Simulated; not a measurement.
`OC1(F)C=C1` and `COC1(F)C=C1` differ in one atom or group.

PBE0-D4/def2-TZVP geometries, multiplicity 1. Each molecule was computed in one conformer, which needn't be the lowest.

| property | `OC1(F)C=C1` |
| --- | --- |
| size of the dipole moment (PBE/def2-TZVPP) / D | 1.65 |
| HOMO–LUMO gap (ωB97M-V/def2-TZVPP) / eV | 11.99 |
| LUMO energy (PBE0/def2-TZVPP) / eV | -0.38 |
| size of the dipole moment (ωB97M-V/def2-TZVPP) / D | 1.78 |
| LUMO energy (PBE/def2-TZVPP) / eV | -1.46 |
| HOMO energy (ωB97M-V/def2-TZVPP) / eV | -10.18 |

(1) Give the same properties after the change, and the shifts. (Estimate.)

Results:

(1) The calculation gave: 
```json
{"property": "size of the dipole moment (PBE/def2-TZVPP) / D", "`COC1(F)C=C1`": "1.91", "shift": "0.26"}
{"property": "HOMO–LUMO gap (ωB97M-V/def2-TZVPP) / eV", "`COC1(F)C=C1`": "11.89", "shift": "-0.10"}
{"property": "LUMO energy (PBE0/def2-TZVPP) / eV", "`COC1(F)C=C1`": "-0.39", "shift": "-0.01"}
{"property": "size of the dipole moment (ωB97M-V/def2-TZVPP) / D", "`COC1(F)C=C1`": "2.04", "shift": "0.26"}
{"property": "LUMO energy (PBE/def2-TZVPP) / eV", "`COC1(F)C=C1`": "-1.48", "shift": "-0.02"}
{"property": "HOMO energy (ωB97M-V/def2-TZVPP) / eV", "`COC1(F)C=C1`": "-10.11", "shift": "0.07"}
```

Dipoles are sizes alone; their direction can turn.

Positive LUMOs are unbound, so they and the gaps depend on the basis.

Wall-clock times of runs on species here (8 to 11 atoms): PBE0-D4/def2-TZVPP single point (2 runs), 2.3 to 2.6 s each on 2 to 4 threads; B97M-V/def2-TZVPP single point, 7.5 s on 2 threads; PBE0-D4/def2-TZVP relaxation (2 runs), 23 to 25 s each on 2 to 4 threads; PBE0-D4/def2-TZVP vibrational analysis, 89 s on 2 threads. The processor was Arm Neoverse V2. The hosts were shared with other jobs. The program was a development build.
